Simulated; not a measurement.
**Ligand exchange: C4H11N + NaOH → C4H10O + NaNH2**

Species: C4H11N `CC(C)(C)N`, singlet; NaOH `[OH][Na]`, singlet; C4H10O (tert-butanol) `CC(C)(C)O`, singlet; NaNH2 `[NH2][Na]`, singlet. The partners trade NH2 for OH: C–NH2 and Na–OH bonds give way to C–OH and Na–NH2.

Shapes, held fixed at every level: PBE0-D4/def2-TZVP. Flexible molecules stand in one conformer, not always the lowest. Programs: an electronic-structure code. Electronic energies: no zero-point or thermal term.

**Question.** Estimate ΔE of this reaction.

**Answer.** The highest level, CCSD(T)/def2-TZVPP, gives ΔE = +74.1 kJ/mol; the levels span +67.0 to +74.2. The column of differences is taken from that level and isn't an error. No measured value is set beside it here. Outer-core shells of Na are correlated, in sets that cover them unevenly.

```
               level                    kind  ΔE (kJ/mol)  less CCSD(T)/def2-TZVPP
   PBE-D4/def2-TZVPP                     GGA        +67.0                     -7.1
r2SCAN-D4/def2-TZVPP                meta-GGA        +72.0                     -2.1
 B3LYP-D4/def2-TZVPP           global hybrid        +71.1                     -3.0
  PBE0-D4/def2-TZVPP           global hybrid        +71.9                     -2.2
  wB97M-V/def2-TZVPP  range-separated hybrid        +71.3                     -2.8
  wB97X-V/def2-TZVPP  range-separated hybrid        +74.2                     +0.1
  CCSD(T)/def2-TZVPP   coupled cluster or CI        +74.1                      0.0
```

Cost: 31 timed runs behind this (inputs of 3 to 16 atoms) took 0.55 s to 17 min of wall time each (median 4.4 s), on 2 to 4 threads of AMD EPYC 7R13 or Arm Neoverse V1 (where recorded). Among them: PBE-D4/def2-TZVPP single point (4 runs), 0.55 to 4.4 s each; CCSD(T)/def2-TZVPP single point (4 runs), 1.1 s to 17 min each. Each time covers all that its run computed. Some hosts were shared, so the times are rough. The program was a development build.
